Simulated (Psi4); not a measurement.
**SCS-OMP2/6-31+G(d) (fitted SCF, Cartesian functions) run of C2H4O (oxirane)**

Aim: the energy difference between two shapes of C2H4O (oxirane) at SCS-OMP2/6-31+G* (fitted SCF, Cartesian functions), from 2 runs. 

Program for the calculation: Psi4 1.11.

1 further run of the same task is left out (set aside as unsound or not needed).

### 1 The structure to begin with

C2H4O has 7 atoms, charge 0, and is taken as a singlet. SMILES: `C1CO1`. The shape is that of a PBE0-D4/def2-TZVP optimisation.

Bond lengths: C1–C2 1.458 Å, C1–O3 1.416 Å, C2–O3 1.416 Å, C1–H4 1.087 Å, C1–H5 1.087 Å, C2–H6 1.087 Å, C2–H7 1.087 Å. Some angles: C1–C2–O3 59.0°, C2–C1–O3 59.0°, C1–O3–C2 62.0°, C1–C2–H6 119.5°, C1–C2–H7 119.5°, O3–C2–H6 115.3°, O3–C2–H7 115.3°, C2–C1–H4 119.5°, C2–C1–H5 119.5°, O3–C1–H4 115.3°.

### 2 A single-point energy at SCS-OMP2/6-31+G(d) (fitted SCF, Cartesian functions)

calc.inp

```
memory 1.6 GB

molecule {
  0 1
  C     -0.604500    -0.272900    -0.303700
  C      0.650000     0.164200     0.297000
  O     -0.339900     1.100600    -0.086300
  H     -0.619200    -0.584700    -1.344900
  H     -1.378400    -0.703100     0.326900
  H      0.797000     0.054800     1.368500
  H      1.556200     0.173200    -0.303300
  no_reorient
  no_com
}

set {
  basis    6-31+G*
  scf_type df
  mp2_type conv
}

energy_value, wavefunction = energy('scs-omp2', return_wfn=True)
```

Command:

```sh
psi4 -i calc.inp -o calc.out -n 1
```

calc.out:

```text
[...]
  Running in c1 symmetry.
[...]
  Nuclear repulsion =   75.707398097894199
[...]
  Multiplicity = 1
[...]
  Nalpha       = 12
  Nbeta        = 12
[...]
    Number of basis functions: 65
[...]
   @DF-RHF iter   1:  -152.80885793921772   -4.71053e-01   5.24621e-03 DIIS/ADIIS
[...]
   @DF-RHF iter  11:  -152.87099012049867   -9.94760e-13   1.76502e-09 DIIS
[...]
    Orbital Energies [Eh]
    ---------------------
    Doubly Occupied:
       1A    -20.584587     2A    -11.290096     3A    -11.289284
       4A     -1.425658     5A     -0.935296     6A     -0.866479
       7A     -0.710525     8A     -0.666849     9A     -0.555180
      10A     -0.545152    11A     -0.453426    12A     -0.451631
[...]
  @DF-RHF Final Energy:  -152.87099012049867
   => Energetics <=
    Nuclear Repulsion Energy =             75.7073980978941989
    One-Electron Energy =                -357.6084515512430926
    Two-Electron Energy =                 129.0300633328502045
    Total Energy =                       -152.8709901204986750
[...]
 Multipole Moments:
 ------------------------------------------------------------------------------------
     Multipole            Electronic (a.u.)      Nuclear  (a.u.)        Total (a.u.)
 ------------------------------------------------------------------------------------
 L = 1.  Multiply by 2.5417464519 to convert [e a0] to [Debye]
 Dipole X            :          4.2367471           -3.9506614            0.2860856
 Dipole Y            :        -14.3145942           13.4034495           -0.9111447
 Dipole Z            :          1.3568619           -1.2914388            0.0654231
 Magnitude           :                                                    0.9572408
[...]
	SCS-MP2 Total Energy (a.u.)        :  -153.31747962584112
	SOS-MP2 Total Energy (a.u.)        :  -153.31294427537753
[...]
	MP2 Total Energy (a.u.)            :  -153.33256979993646
[...]
	SCS-OMP2 Total Energy (a.u.)       :  -153.32231743592186
	SOS-OMP2 Total Energy (a.u.)       :  -153.28238941196170
[...]
	OMP2 Total Energy (a.u.)           :  -153.33256969586284
[...]
```

Wall time 9 s (1 thread of AMD EPYC 9R45 (Zen 5), shared host); peak memory 0.27 GiB.

### 3 The distorted shape at the same level

input.json

```json
{
  "schema_name": "qcschema_input",
  "schema_version": 1,
  "molecule": {
    "schema_name": "qcschema_molecule",
    "schema_version": 2,
    "symbols": ["C", "C", "O", "H", "H", "H", "H"],
    "geometry": [-1.1156773, -0.56074599, -0.73154133, 1.23742857, 0.16936292, 0.29993922, -0.6142876, 1.9836474, 0.0771065, -0.98873494, -0.9837763, -2.21232694, -2.39594218, -1.73082661, 0.33265416, 1.6492906, 0.0856764, 2.52285997, 3.06776249, 0.07773388, -0.46733116],
    "molecular_charge": 0,
    "molecular_multiplicity": 1,
    "fix_com": true,
    "fix_orientation": true
  },
  "driver": "energy",
  "model": {
    "method": "scs-omp2",
    "basis": "6-31+G*"
  },
  "keywords": {
    "reference": "rhf",
    "scf_type": "df",
    "mp2_type": "conv"
  }
}
```

Command:

```sh
psi4 --qcschema input.json -n 1 --memory 1600MB
```

stdout:

```text
[...]
  Running in c1 symmetry.
[...]
  Nuclear repulsion =   77.529446787733150
[...]
  Multiplicity = 1
[...]
  Nalpha       = 12
  Nbeta        = 12
[...]
    Number of basis functions: 65
[...]
   @DF-RHF iter   1:  -152.69270641572729   -2.15056e-01   5.21773e-03 ADIIS/DIIS
[...]
   @DF-RHF iter  12:  -152.75694228312003   -9.66338e-13   3.49242e-09 DIIS
[...]
    Orbital Energies [Eh]
    ---------------------
    Doubly Occupied:
       1A    -20.592406     2A    -11.290426     3A    -11.265823
       4A     -1.440501     5A     -0.988811     6A     -0.878599
       7A     -0.730982     8A     -0.685020     9A     -0.592323
      10A     -0.525464    11A     -0.467248    12A     -0.437369
[...]
  @DF-RHF Final Energy:  -152.75694228312003
   => Energetics <=
    Nuclear Repulsion Energy =             77.5294467877331499
    One-Electron Energy =                -360.7828330758762831
    Two-Electron Energy =                 130.4964440050231076
    Total Energy =                       -152.7569422831200256
[...]
 Multipole Moments:
 ------------------------------------------------------------------------------------
     Multipole            Electronic (a.u.)      Nuclear  (a.u.)        Total (a.u.)
 ------------------------------------------------------------------------------------
 L = 1.  Multiply by 2.5417464519 to convert [e a0] to [Debye]
 Dipole X            :          3.1462190           -2.8514172            0.2948017
 Dipole Y            :        -11.8738495           10.9696881           -0.9041613
 Dipole Z            :          1.5861932           -1.7969046           -0.2107114
 Magnitude           :                                                    0.9740714
[...]
	SCS-MP2 Total Energy (a.u.)        :  -153.20125463257287
	SOS-MP2 Total Energy (a.u.)        :  -153.19646278100657
[...]
	MP2 Total Energy (a.u.)            :  -153.21689721381438
[...]
	SCS-OMP2 Total Energy (a.u.)       :  -153.20612795712350
	SOS-OMP2 Total Energy (a.u.)       :  -153.16612370169491
[...]
	OMP2 Total Energy (a.u.)           :  -153.21689677967552
[...]
```

The result, in JSON:

```text
{
 "driver": "energy",
 "model": {
  "method": "scs-omp2",
  "basis": "6-31+G*"
 },
 "success": true,
 "return_result": -153.2061279571235,
 "properties": {
  "calcinfo_nbasis": 65,
  "calcinfo_nmo": 65,
  "calcinfo_nalpha": 12,
  "calcinfo_nbeta": 12,
  "calcinfo_natom": 7,
  "nuclear_repulsion_energy": 77.52944678773315,
  "return_energy": -153.2061279571235,
  "scf_one_electron_energy": -360.7828330758763,
  "scf_two_electron_energy": 130.4964440050231,
  "scf_dipole_moment": [0.29480174477756194, -0.9041613067017362, -0.21071143809566362],
  "scf_total_energy": -152.75694228312003,
  "scf_iterations": 12,
  "mp2_same_spin_correlation_energy": -0.1157561925557771,
  "mp2_opposite_spin_correlation_energy": -0.3379354595231732,
  "mp2_singles_energy": 0.0,
  "mp2_doubles_energy": -0.4536916520789503,
  "mp2_correlation_energy": -0.45389605258537813,
  "mp2_total_energy": -153.2108383357054
 }
}
```

It took 7.5 s on 1 thread of AMD EPYC 9R45 (Zen 5), shared host; peak memory 0.27 GiB.

### 4 What came out

Level: SCS-OMP2/6-31+G* (fitted SCF, Cartesian functions).

| quantity | value |
| --- | --- |
| first shape: total energy | -153.32232 Eh |
| first shape: HOMO energy (Hartree–Fock orbitals) | -12.29 eV |
| first shape: LUMO energy (Hartree–Fock orbitals) | 2.31 eV |
| first shape: HOMO–LUMO gap (Hartree–Fock orbitals) | 14.60 eV |
| first shape: correlation energy | -451.3 mEh |
| distorted shape: total energy | -153.20613 Eh |
| distorted shape: HOMO energy (Hartree–Fock orbitals) | -11.90 eV |
| distorted shape: LUMO energy (Hartree–Fock orbitals) | 2.22 eV |
| distorted shape: HOMO–LUMO gap (Hartree–Fock orbitals) | 14.12 eV |
| distorted shape: correlation energy | -449.2 mEh |
| energy change with the atoms displaced | 3.162 eV |

**Reading.** With the atoms displaced the energy rises by 3.16 eV (305 kJ/mol). The first shape isn't relaxed at this level, so the change isn't measured from a minimum.
